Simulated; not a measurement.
Input file:

```yaml
crystal:
  periodic: [false, false, false]
  atoms:
    - {symbol: Si, position_ang: [0.000000, -0.197902, 2.794523]}
    - {symbol: Mg, position_ang: [0.000000, 0.129903, -3.148772]}
    - {symbol: H, position_ang: [0.000000, 2.392304, 5.246636]}
    - {symbol: H, position_ang: [0.000000, -0.010346, -7.185917]}
basis:
  gaussian: {orbitals: STO-3G}
magnetization: {spin_polarized: false, initial_magnetization: 2}
correlation: {active_space: {ras: {orbitals: [7, 2, 5], electrons: 16, max_holes: 3, max_particles: 3}, fixed_orbitals: true}}
output: {forces: true}
```

```sh
$ dft run in.yaml --threads 1 --pin off --events-out ev --progress --plain --max-ram 2393MiB
```

Log:

```
191 factors; integrals over basis functions are off by at most 5.7e-5 eV
mean field evaluation 1: about -13139.9390 eV, gradient 9.6e0 eV
mean field evaluation 2: about -13139.9400 eV, gradient 9.6e0 eV
mean field evaluation 4: about -13143.4652 eV, gradient 7.0e0 eV
mean field evaluation 8: about -13146.3402 eV, gradient 5.8e0 eV
mean field evaluation 16: about -13149.1341 eV, gradient 6.3e-5 eV
mean field evaluation 32: about -13149.1342 eV, gradient 4.4e-3 eV
mean field evaluation 64: about -13151.9392 eV, gradient 7.4e-4 eV
mean field evaluation 96: about -13151.9392 eV, gradient 3.1e-5 eV
mean field evaluation 128: about -13151.9315 eV, gradient 4.5e-6 eV
mean field evaluation 160: about -13151.9364 eV, gradient 1.5e-2 eV
mean field evaluation 192: about -13151.9334 eV, gradient 1.3e-1 eV
mean field evaluation 224: about -13151.9314 eV, gradient 2.1e-1 eV
mean field evaluation 256: about -13151.9392 eV, gradient 2.4e-3 eV
mean field evaluation 288: about -13151.9386 eV, gradient 1.5e-1 eV
mean field -13151.93924235 eV, -483.3248524518 hartree, gradient 2.2e-6 eV, S^2 2.000000; 13 other end points of the search recorded, 0 dependent functions left out
reference -13151.93924235 eV, -483.3248524518 hartree; 15, 13 occupied and 5, 7 virtual orbitals, 191 factors
state -13155.93701344 eV, -483.4717678295 hartree
the calculation of the forces begins
Total energy: -13155.93701344 eV, -483.4717678295 hartree
Atom 0 at     0.000000    -0.197902     2.794523 Å, force    -0.000000     0.065152     0.061293 eV/Å
Atom 1 at     0.000000     0.129903    -3.148772 Å, force     0.000000    -0.000143    -0.003364 eV/Å
Atom 2 at     0.000000     2.392304     5.246636 Å, force     0.000000    -0.065140    -0.061689 eV/Å
Atom 3 at     0.000000    -0.010346    -7.185917 Å, force    -0.000000     0.000131     0.003760 eV/Å
Dipole moment:    -0.000000    -0.007313    -0.006332 e Å
```

Natural occupations: 2.0000 1.9979 1.9979 1.9979 1.9706 1.9124 1.1086 1.0000 1.0000 0.8915 0.0314 0.0314 0.0314 0.0293.

Forces (eV/Å):
```
Si   0.000  0.065  0.061
Mg   0.000  0.000 -0.003
H    0.000 -0.065 -0.062
H    0.000  0.000  0.004
```

Ran on 1 thread of Arm Neoverse V2, shared host: 2.5 s wall, 0.18 GiB peak host memory.
